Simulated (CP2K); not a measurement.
**AM1 run of CH4BN (SMILES [H]/N=C/B)**

What is the vertical singlet–triplet gap of CH4BN at AM1? 

Program for the calculation: CP2K 2026.2.

2 further runs of the same task are left out: 1 that didn't finish, 1 set aside as unsound or not needed.

## 1. The structure to begin with

CH4BN: 7 atoms, total charge 0, spin state singlet. As SMILES, `[H]/N=C/B`. The shape is that of a GFN2-xTB optimisation.

Bond lengths: B1–C2 1.569 Å, C2–N3 1.266 Å, B1–H4 1.164 Å, B1–H5 1.168 Å, C2–H6 1.104 Å, N3–H7 1.022 Å. Angles: B1–C2–N3 120.2°, B1–C2–H6 118.7°, N3–C2–H6 121.1°, C2–B1–H4 118.9°, C2–B1–H5 119.4°, C2–N3–H7 116.1°, H4–B1–H5 121.7°.

## 2. Energy and forces at AM1

Contents of job.inp:

```
&GLOBAL
 PROJECT job
 RUN_TYPE ENERGY_FORCE
 PRINT_LEVEL MEDIUM
&END GLOBAL

&FORCE_EVAL
 METHOD QS
 &DFT
  &QS
   METHOD AM1
   EPS_DEFAULT 1.0E-10
   &SE
    &COULOMB
     CUTOFF [angstrom] 50
     RC_RANGE [angstrom] 0
    &END COULOMB
    &EXCHANGE
     CUTOFF [angstrom] 50
     RC_RANGE [angstrom] 0
    &END EXCHANGE
   &END SE
  &END QS
  &POISSON
   PERIODIC NONE
   POISSON_SOLVER ANALYTIC
  &END POISSON
  &SCF
   SCF_GUESS ATOMIC
   EPS_SCF 1.0E-06
   MAX_SCF 50
   &OT
    MINIMIZER DIIS
    PRECONDITIONER FULL_SINGLE_INVERSE
   &END OT
   &OUTER_SCF
    EPS_SCF 1.0E-06
    MAX_SCF 5
   &END OUTER_SCF
  &END SCF
  &PRINT
   &MOMENTS
    PERIODIC F
    REFERENCE COM
    MAX_MOMENT 1
   &END MOMENTS
   &MO_CUBES
    NLUMO 1
    NHOMO -1
    WRITE_CUBE F
   &END MO_CUBES
   &HIRSHFELD OFF
   &END HIRSHFELD
  &END PRINT
 &END DFT
 &SUBSYS
  &CELL
   ABC 13.1 12.6 12.3
   PERIODIC NONE
  &END CELL
  &COORD
   B     -0.900640     0.349110    -0.622940
   C      0.334030     0.082200     0.307470
   N      0.872860    -1.062600     0.337310
   H     -1.287890    -0.510500    -1.305570
   H     -1.406810     1.401200    -0.614740
   H      0.716330     0.908430     0.932640
   H      1.672110    -1.167850     0.965830
  &END COORD
  &TOPOLOGY
   &CENTER_COORDINATES
   &END CENTER_COORDINATES
  &END TOPOLOGY
 &END SUBSYS
 &PRINT
  &FORCES ON
  &END FORCES
 &END PRINT
&END FORCE_EVAL
```

Launch:

```
OMP_NUM_THREADS=1 cp2k.psmp job.inp > job.out
```

What it wrote:

```text
CP2K| version string:                                       CP2K version 2026.2
[...]
 GLOBAL| Method name                                                        CP2K
[...]
 GLOBAL| Run type                                                   ENERGY_FORCE
[...]
                             - Atoms:                                          7
[...]
                             - Spherical basis functions:                     16
[...]
 Number of electrons:                                                         16
[...]
     1 OT DIIS     0.80E-01    0.0     0.40668756       -13.5325716664 -1.35E+01
[...]
     6 OT DIIS     0.80E-01    0.0     0.00000091       -16.8328782675 -7.90E-11
  *** SCF run converged in     6 steps ***
  Core-core repulsion energy [eV]:                            700.37727813360357
  Core Hamiltonian energy [eV]:                              -701.21129897001470
  Two-electron integral energy [eV]:                         -914.42378222226580
  Electronic energy [eV]:                                   -1158.42319008114760
  Total energy [eV]:                                         -458.04591194754403
  Atomic reference energy [eV]:                               459.75907857649946
  Heat of formation [kcal/mol]:                                39.50656412113682
[...]
 SE_DIPOLE| Moment [Debye]         -0.38913160      -1.37864360      -0.83378881
 SE_DIPOLE| Derivative [a.u.]       0.00000000       0.00000000       0.00000000
 *** WARNING in qs_scf_post_se.F:140 :: Printing of MO cube files not ***
 *** implemented for Semi-Empirical method.                           ***
 ENERGY| Total FORCE_EVAL ( QS ) energy [hartree]            -16.832878267524332
 FORCES| Atomic forces [hartree/bohr]
 FORCES|   Atom     x               y               z               |f|
 FORCES|      1  2.53879613E-02 -5.69157218E-03  1.90692243E-02   3.22579895E-02
 FORCES|      2 -1.33134873E-02  1.46935340E-02 -5.32495869E-03   2.05305643E-02
 FORCES|      3  1.61110115E-02 -2.04847794E-02  5.75182998E-03   2.66884699E-02
 FORCES|      4 -6.25929561E-03 -1.39649315E-02 -1.11700402E-02   1.89464480E-02
 FORCES|      5 -4.42611038E-03  1.54537622E-02  2.70126748E-03   1.63004928E-02
 FORCES|      6 -5.44448759E-03  8.71900328E-03 -1.55262321E-03   1.03958695E-02
 FORCES|      7 -1.20555919E-02  1.27498355E-03 -9.47469965E-03   1.53861240E-02
 FORCES| Sum    -1.80411242E-16  6.66133815E-16 -1.94289029E-16
 FORCES| Total atomic force                                       7.16959345E-16
[...]
```

It took 1.6 s on 1 thread of AMD EPYC 7R43 (Zen 3), shared host; peak memory 0.18 GiB.

## 3. The triplet, same level

Contents of qs.inp:

```
&FORCE_EVAL
 METHOD QS
 &DFT
  MULTIPLICITY 3
  SPIN_POLARIZED T
  &QS
   METHOD AM1
   EPS_DEFAULT 1.0E-10
   &SE
    &COULOMB
     CUTOFF [angstrom] 50
     RC_RANGE [angstrom] 0
    &END COULOMB
    &EXCHANGE
     CUTOFF [angstrom] 50
     RC_RANGE [angstrom] 0
    &END EXCHANGE
   &END SE
  &END QS
  # isolated system
  &POISSON
   PERIODIC NONE
   POISSON_SOLVER ANALYTIC
  &END POISSON
  # SCF settings
  &SCF
   SCF_GUESS ATOMIC
   EPS_SCF 1.0E-06
   MAX_SCF 80
   ADDED_MOS 4
   &DIAGONALIZATION
    ALGORITHM STANDARD
   &END DIAGONALIZATION
   &MIXING
    METHOD DIRECT_P_MIXING
    ALPHA 0.4
   &END MIXING
  &END SCF
  # extra output
  &PRINT
   &MOMENTS
    PERIODIC F
    REFERENCE COM
    MAX_MOMENT 1
   &END MOMENTS
   &MO ON
    ENERGIES T
    OCCUPATION_NUMBERS T
    NDIGITS 6
    &EACH
     QS_SCF 0
    &END EACH
    ADD_LAST NUMERIC
   &END MO
   &HIRSHFELD OFF
   &END HIRSHFELD
  &END PRINT
 &END DFT
 &SUBSYS
  # vacuum box
  &CELL
   ABC 13.1 12.6 12.3
   PERIODIC NONE
  &END CELL
  &COORD
   B     -0.900640     0.349110    -0.622940
   C      0.334030     0.082200     0.307470
   N      0.872860    -1.062600     0.337310
   H     -1.287890    -0.510500    -1.305570
   H     -1.406810     1.401200    -0.614740
   H      0.716330     0.908430     0.932640
   H      1.672110    -1.167850     0.965830
  &END COORD
  &TOPOLOGY
   &CENTER_COORDINATES
   &END CENTER_COORDINATES
  &END TOPOLOGY
 &END SUBSYS
 # extra output
 &PRINT
  &FORCES ON
  &END FORCES
 &END PRINT
&END FORCE_EVAL

&GLOBAL
 PROJECT_NAME qs
 RUN_TYPE ENERGY_FORCE
 PRINT_LEVEL MEDIUM
&END GLOBAL
```

Launch:

```
OMP_NUM_THREADS=1 cp2k.psmp -i qs.inp -o qs.out
```

What it wrote:

```text
CP2K| version string:                                       CP2K version 2026.2
[...]
 GLOBAL| Method name                                                        CP2K
[...]
 GLOBAL| Run type                                                   ENERGY_FORCE
[...]
                             - Atoms:                                          7
[...]
                             - Spherical basis functions:                     16
[...]
 Number of electrons:                                                          9
[...]
     1 P_Mix/Diag. 0.40E+00    0.0     0.37844552       -12.0181870942 -1.20E+01
[...]
    21 DIIS/Diag.  0.38E-06    0.0     0.00000099       -16.7436316004 -2.17E-11
  *** SCF run converged in    21 steps ***
  Core-core repulsion energy [eV]:                            700.37727813360357
  Core Hamiltonian energy [eV]:                              -702.08678945753763
  Two-electron integral energy [eV]:                         -907.81575061476190
  Electronic energy [eV]:                                   -1155.99466476491875
  Total energy [eV]:                                         -455.61738663131501
  Atomic reference energy [eV]:                               459.75907857649946
  Heat of formation [kcal/mol]:                                95.50969277413182
[...]
 SE_DIPOLE| Moment [Debye]         -1.48689232      -0.05666771      -1.26693439
 SE_DIPOLE| Derivative [a.u.]       0.00000000       0.00000000       0.00000000
 ENERGY| Total FORCE_EVAL ( QS ) energy [hartree]            -16.743631600404477
 FORCES| Atomic forces [hartree/bohr]
 FORCES|   Atom     x               y               z               |f|
 FORCES|      1  4.27444601E-02 -2.18742577E-03  3.47992316E-02   5.51621267E-02
 FORCES|      2 -8.42359327E-02  4.74258635E-02 -5.25672444E-02   1.10037358E-01
 FORCES|      3  6.84755533E-02 -1.07818733E-02  5.29199657E-02   8.72105094E-02
 FORCES|      4 -5.18557443E-03 -1.48777666E-02 -1.03594598E-02   1.88562067E-02
 FORCES|      5 -4.06190735E-03  1.49705935E-02  2.57040371E-03   1.57233819E-02
 FORCES|      6 -1.72550237E-03 -6.19962363E-04 -1.57037166E-03   2.41407931E-03
 FORCES|      7 -1.60110966E-02 -3.39294290E-02 -2.57925251E-02   4.55281859E-02
 FORCES| Sum     4.16333634E-17 -9.71445147E-16  1.11022302E-16
 FORCES| Total atomic force                                       9.78654669E-16
[...]
```

Wall time 1.1 s (1 thread of AMD EPYC 7R43 (Zen 3), shared host); peak memory 0.18 GiB.

## 4. Results

At AM1:

| quantity | value |
| --- | --- |
| singlet: total energy | -16.83288 Eh |
| singlet: dipole moment | 1.66 D |
| singlet: heat of formation at this unrelaxed shape | 39.5 kcal/mol |
| singlet: largest force on an atom | 1.659 eV/Å |
| triplet: total energy | -16.74363 Eh |
| triplet: dipole moment | 1.95 D |
| triplet: HOMO energy (highest over α and β) | -7.71 eV |
| triplet: LUMO energy (lowest over α and β) | -1.55 eV |
| triplet: heat of formation at this unrelaxed shape | 95.5 kcal/mol |
| triplet: largest force on an atom | 5.658 eV/Å |
| vertical energy of the triplet above the singlet | 2.429 eV |

At this shape the triplet lies 2.43 eV (234 kJ/mol) above the singlet. The largest force (singlet) is 1.66 eV/Å: the shape isn't a stationary point for this species at this level.
